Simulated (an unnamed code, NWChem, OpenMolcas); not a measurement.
A small benchmark: dipole moment

8 molecules with two or more fluorines; the dipole moment in D, computed less measured. Shapes, held fixed at every level: PBE0-D4/def2-TZVP. No vibrational averaging. Dipoles are compared by magnitude; molecules under 1 D, whose direction can flip, are left out. Programs: unnamed code, NWChem 7.3.0, OpenMolcas 26.06. A level may come from different programs for different species; with the same settings they agree closely. Measured values: NIST CCCBDB.

Levels: A = HF/def2-SVP; B = r2SCAN-D4/def2-TZVPP; C = B3LYP/6-31G* (Cartesian functions).

| molecule | measured | A | B | C |
| --- | --- | --- | --- | --- |
| PF3 (phosphorus trifluoride) | 1.03 | +0.52 | -0.18 | -0.05 |
| CH2F2 (difluoromethane) | 1.97 | +0.30 | -0.17 | -0.28 |
| SO2F2 (sulfuryl fluoride) | 1.12 | +0.01 | +0.02 | +0.06 |
| C2F3N (SMILES N#CC(F)(F)F) | 1.33 | -0.16 | +0.16 | +0.15 |
| C2H2F2 (vinylidene fluoride) | 1.38 | +0.08 | -0.34 | -0.43 |
| C2HF3 (trifluoroethylene) | 1.40 | +0.16 | -0.26 | -0.29 |
| C2H3F3 (1,1,1-trifluoroethane) | 2.32 | +0.26 | -0.09 | -0.31 |
| C2H4F2 (1,1-difluoroethane) | 2.27 | +0.25 | -0.13 | -0.34 |

Question: Which level does best on this set, which worst, and which err to one side?

Answer: 
```
                             level           kind  mean error  mean absolute error  worst case
                       HF/def2-SVP   Hartree–Fock      +0.177                0.218         PF3
              r2SCAN-D4/def2-TZVPP       meta-GGA      -0.124                0.169      C2H2F2
B3LYP/6-31G* (Cartesian functions)  global hybrid      -0.186                0.239      C2H2F2
```

On this set r2SCAN-D4/def2-TZVPP has the smallest mean absolute error and B3LYP/6-31G* (Cartesian functions) the largest. Without C2H2F2 the largest would be that of HF/def2-SVP. HF/def2-SVP is too high in 7 of 8; r2SCAN-D4/def2-TZVPP is too low in 6 of 8; B3LYP/6-31G* (Cartesian functions) is too low in 6 of 8. The levels differ in basis as well as in method. The tabulated values of C2F3N, C2HF3 are in doubt (older tables, estimates, or at odds with other calculations) and kept here. Over the 6 molecules whose values aren't doubted the mean absolute errors are A 0.237; B 0.155; C 0.245. The largest two are near a tie. The set is small.

Timing: runs on various AMD EPYC, Arm Neoverse and Intel Xeon processors (where recorded). Of these: r2SCAN-D4/def2-TZVPP single point in the unnamed code (8 runs, 4 to 8 atoms), 0.9 to 4.2 s each on 2 threads; PBE0-D4/def2-TZVP vibrational analysis in the unnamed code (8 runs, 4 to 8 atoms), 7 to 87 s each on 2 threads. Each time covers all that its run computed. Some hosts were shared, and the unnamed code was a development build.
